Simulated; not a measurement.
C4H6, SMILES `C1=CCC1` (charge 0, multiplicity 1).

Cartesian coordinates (Å):
```xyz
10

C      0.4667    -1.0424     0.0005
C      1.1354     0.1120     0.0523
C     -0.1121     0.9718     0.0138
C     -0.8981    -0.3852    -0.0470
H      0.7716    -2.0811    -0.0061
H      2.1873     0.3627     0.1035
H     -0.2262     1.6071    -0.8673
H     -0.3044     1.5730     0.9052
H     -1.5492    -0.5760     0.8089
H     -1.4710    -0.5419    -0.9636
```
Charge 0, multiplicity 1.

Frozen-core energies in 6-31g from the program at a geometry from B3LYP-D3(BJ)/def2-TZVP; the HF reference has <S^2> = 0.00 (restricted, and unstable towards unrestricted orbitals) and the T1 diagnostic is 0.008.

```json
[
 {"level": "HF", "energy (Ha)": "-154.83235"},
 {"level": "MP2", "energy (Ha)": "-155.18658"},
 {"level": "CCSD", "energy (Ha)": "-155.22912"},
 {"level": "CCSD(T)", "energy (Ha)": "-155.24054"}
]
```

Estimate the energies of CCSDT and CCSDT(Q), and give each level's difference from CCSDT(Q).


```tsv
level	energy (Ha)	difference from CCSDT(Q) (mHa)
MP2	-155.18658	55.39
CCSD	-155.22912	12.85
CCSD(T)	-155.24054	1.43
CCSDT	-155.24108	0.89
CCSDT(Q)	-155.24197	0.00
```
